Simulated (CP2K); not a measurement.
# SiO2 (silicon dioxide molecule) at PBE/TZV2P-MOLOPT-PBE-GTH (core potential)

Aim: the vertical ionisation energy of SiO2 (silicon dioxide molecule) at PBE/TZV2P-MOLOPT-PBE-GTH (core potential), from 2 runs. 

The calculation is run with CP2K 2026.2.

**1. The system as given**

The species is SiO2 (3 atoms), meant as a singlet with charge 0. SMILES: `O=[Si]=O`. Geometry: relaxed at PBE0-D4/def2-TZVP.

Bond lengths: O1–Si2 1.506 Å, Si2–O3 1.506 Å. Angles: O1–Si2–O3 180.0°.

**2. A single-point energy at PBE/TZV2P-MOLOPT-PBE-GTH (core potential)**

Contents of job.inp:

```
&GLOBAL
  PROJECT job
  RUN_TYPE ENERGY
  PRINT_LEVEL MEDIUM
&END GLOBAL
&FORCE_EVAL
  METHOD QUICKSTEP
  &DFT
    BASIS_SET_FILE_NAME BASIS_MOLOPT_UZH
    POTENTIAL_FILE_NAME POTENTIAL_UZH
    ! Quickstep
    &QS
      METHOD GPW
      EPS_DEFAULT 1.0E-10
    &END QS
    ! real-space grids
    &MGRID
      CUTOFF 400
      REL_CUTOFF 50
      NGRIDS 4
    &END MGRID
    &POISSON
      PERIODIC NONE
      POISSON_SOLVER MULTIPOLE
    &END POISSON
    &SCF
      SCF_GUESS ATOMIC
      EPS_SCF 1.0E-06
      MAX_SCF 100
      ADDED_MOS 3
      &DIAGONALIZATION
        ALGORITHM STANDARD
      &END DIAGONALIZATION
      &MIXING
        METHOD PULAY_MIXING
        ALPHA 0.4
        NBUFFER 4
      &END MIXING
    &END SCF
    ! functional
    &XC
      &XC_FUNCTIONAL PBE
      &END XC_FUNCTIONAL
    &END XC
    &PRINT
      &MOMENTS
        PERIODIC F
        REFERENCE COM
        MAX_MOMENT 1
      &END MOMENTS
      &MO ON
        ENERGIES T
        OCCUPATION_NUMBERS T
        NDIGITS 6
        &EACH
          QS_SCF 0
        &END EACH
        ADD_LAST NUMERIC
      &END MO
      &HIRSHFELD OFF
      &END HIRSHFELD
    &END PRINT
  &END DFT
  ! atoms, cell and kinds
  &SUBSYS
    ! box in angstrom
    &CELL
      ABC 8.4 9.5 8
      PERIODIC NONE
    &END CELL
    &COORD
      O      0.697730     1.229600     0.518760
      Si    -0.000010     0.000000     0.000000
      O     -0.697730    -1.229610    -0.518760
    &END COORD
    &TOPOLOGY
      &CENTER_COORDINATES
      &END CENTER_COORDINATES
    &END TOPOLOGY
    &KIND O
      BASIS_SET TZV2P-MOLOPT-PBE-GTH-q6
      POTENTIAL GTH-PBE-q6
    &END KIND
    &KIND Si
      BASIS_SET TZV2P-MOLOPT-PBE-GTH-q4
      POTENTIAL GTH-PBE-q4
    &END KIND
  &END SUBSYS
&END FORCE_EVAL
```

The run is started by

```console
$ OMP_NUM_THREADS=1 cp2k.psmp -i job.inp > job.out 2>&1
```

What it wrote:

```text
CP2K| version string:                                       CP2K version 2026.2
[...]
 GLOBAL| Method name                                                        CP2K
[...]
 GLOBAL| Run type                                                         ENERGY
[...]
 DFT| Spin restricted Kohn-Sham (RKS) calculation                            RKS
 DFT| Multiplicity                                                             1
[...]
 DFT| Charge                                                                   0
[...]
 FUNCTIONAL| PBE:
 QS| Method:                                                                 GPW
[...]
 QS| Density cutoff [a.u.]:                                                200.0
[...]
 QS| Relative density cutoff [a.u.]:                                        25.0
[...]
                             - Atoms:                                          3
[...]
                             - Spherical basis functions:                     87
[...]
 Number of electrons:                                                         16
[...]
     1 NoMix/Diag. 0.40E+00    0.7     0.92354492       -35.7307718147 -3.57E+01
[...]
    19 Pulay/Diag. 0.40E+00    0.7     0.00000082       -35.9675256041 -4.72E-06
  *** SCF run converged in    19 steps ***
[...]
  Overlap energy of the core charge distribution:               0.00000026451793
  Self energy of the core charge distribution:                -93.34173264823397
  Core Hamiltonian energy:                                     25.73875203631530
  Hartree energy:                                              39.78731594207549
  Exchange-correlation energy:                                 -8.15186119877727
  Total energy:                                               -35.96752560410253
[...]
                     Mulliken Population Analysis
 #  Atom  Element  Kind  Atomic population                           Net charge
       1     O        1          6.497584                             -0.497584
       2     Si       2          3.004832                              0.995168
       3     O        1          6.497583                             -0.497583
 # Total charge                             16.000000                  0.000000
[...]
  Dipole moment [Debye]
    X= -0.5040201E-04 Y=  0.2243177E-04 Z= -0.8270616E-06  Total=      0.0000552
 ENERGY| Total FORCE_EVAL ( QS ) energy [hartree]            -35.967525604102526
[...]
```

Run time: 15 s. Hardware: 1 thread of Arm Neoverse V2, shared host; peak memory 0.78 GiB.

**3. The doublet cation at the same level**

Contents of qs.inp:

```
&GLOBAL
  PROJECT_NAME qs
  RUN_TYPE ENERGY
  PRINT_LEVEL MEDIUM
&END GLOBAL

&FORCE_EVAL
  METHOD QS
  &DFT
    BASIS_SET_FILE_NAME BASIS_MOLOPT_UZH
    POTENTIAL_FILE_NAME POTENTIAL_UZH
    CHARGE 1
    MULTIPLICITY 2
    UKS T
    ! Quickstep
    &QS
      METHOD GPW
      EPS_DEFAULT 1.0E-10
    &END QS
    ! plane-wave cutoff in Ry
    &MGRID
      CUTOFF 400
      REL_CUTOFF 50
      NGRIDS 4
    &END MGRID
    &POISSON
      PERIODIC NONE
      POISSON_SOLVER MULTIPOLE
    &END POISSON
    &SCF
      SCF_GUESS ATOMIC
      EPS_SCF 1.0E-06
      MAX_SCF 50
      &OT
        MINIMIZER CG
        PRECONDITIONER FULL_SINGLE_INVERSE
      &END OT
      &OUTER_SCF
        EPS_SCF 1.0E-06
        MAX_SCF 8
      &END OUTER_SCF
    &END SCF
    ! functional
    &XC
      &XC_FUNCTIONAL PBE
      &END XC_FUNCTIONAL
    &END XC
    ! extra output
    &PRINT
      &MOMENTS
        PERIODIC F
        REFERENCE COM
        MAX_MOMENT 1
      &END MOMENTS
      &MO_CUBES
        NLUMO 1
        NHOMO -1
        WRITE_CUBE F
      &END MO_CUBES
      &HIRSHFELD OFF
      &END HIRSHFELD
    &END PRINT
  &END DFT
  &SUBSYS
    &CELL
      ABC 8.4 9.5 8
      PERIODIC NONE
    &END CELL
    &COORD
      O      0.697730     1.229600     0.518760
      Si    -0.000010     0.000000     0.000000
      O     -0.697730    -1.229610    -0.518760
    &END COORD
    &TOPOLOGY
      &CENTER_COORDINATES
      &END CENTER_COORDINATES
    &END TOPOLOGY
    &KIND O
      BASIS_SET TZV2P-MOLOPT-PBE-GTH-q6
      POTENTIAL GTH-PBE-q6
    &END KIND
    &KIND Si
      BASIS_SET TZV2P-MOLOPT-PBE-GTH-q4
      POTENTIAL GTH-PBE-q4
    &END KIND
  &END SUBSYS
&END FORCE_EVAL
```

The run is started by

```console
$ OMP_NUM_THREADS=1 cp2k.psmp -i qs.inp > qs.out 2>&1
```

What it wrote:

```text
CP2K| version string:                                       CP2K version 2026.2
[...]
 GLOBAL| Method name                                                        CP2K
[...]
 GLOBAL| Run type                                                         ENERGY
[...]
 DFT| Spin unrestricted (spin-polarized) Kohn-Sham calculation               UKS
 DFT| Multiplicity                                                             2
[...]
 DFT| Charge                                                                   1
[...]
 FUNCTIONAL| PBE:
 QS| Method:                                                                 GPW
[...]
 QS| Density cutoff [a.u.]:                                                200.0
[...]
 QS| Relative density cutoff [a.u.]:                                        25.0
[...]
                             - Atoms:                                          3
[...]
                             - Spherical basis functions:                     87
[...]
 Number of electrons:                                                          8
[...]
     1 OT CG       0.80E-01    1.1     0.09780939       -33.8095695773 -3.38E+01
[...]
     3 OT CG       0.24E+00    1.1     0.00000083       -35.5182423107 -2.15E-10
  *** SCF run converged in     3 steps ***
[...]
  Overlap energy of the core charge distribution:               0.00000026451793
  Self energy of the core charge distribution:                -93.34173264823397
  Core Hamiltonian energy:                                     25.39975293389867
  Hartree energy:                                              40.24302319227900
  Exchange-correlation energy:                                 -7.81928605321158
  Total energy:                                               -35.51824231074997
[...]
                     Mulliken Population Analysis
 #  Atom  Element  Kind  Atomic population (alpha,beta) Net charge  Spin moment
       1     O        1         3.322878     2.783253    -0.106131     0.539625
       2     Si       2         1.354246     1.433507     1.212247    -0.079262
       3     O        1         3.322877     2.783240    -0.106117     0.539637
 # Total charge and spin        8.000000     7.000000     1.000000     1.000000
[...]
  Dipole moment [Debye]
    X= -0.1035919E-03 Y= -0.4812441E-04 Z= -0.4236207E-04  Total=      0.0001218
[...]
 HOMO - LUMO gap [eV] :    0.492239
 ENERGY| Total FORCE_EVAL ( QS ) energy [hartree]            -35.518242310749969
[...]
```

Run time: 4.8 min. Hardware: 1 thread of Arm Neoverse V2, shared host; peak memory 0.72 GiB.

**4. Outcome**

At PBE/TZV2P-MOLOPT-PBE-GTH (core potential):

| quantity | value |
| --- | --- |
| singlet SiO2: total energy | -35.96753 Eh |
| singlet SiO2: dipole moment | 0.00 D |
| singlet SiO2: HOMO energy | -8.38 eV |
| singlet SiO2: LUMO energy | -4.47 eV |
| singlet SiO2: HOMO–LUMO gap | 3.92 eV |
| doublet cation: total energy | -35.51824 Eh |
| doublet cation: HOMO energy (highest over α and β) | -16.56 eV |
| doublet cation: LUMO energy (lowest over α and β) | -16.07 eV |
| doublet cation: ⟨S²⟩ | 0.769 |
| vertical ionisation energy (to the doublet cation) | 12.226 eV |

What this shows: The vertical ionisation energy comes to 12.23 eV (282 kcal/mol). The negative HOMO energy of the first species, 8.38 eV, lies 3.84 eV below that difference.
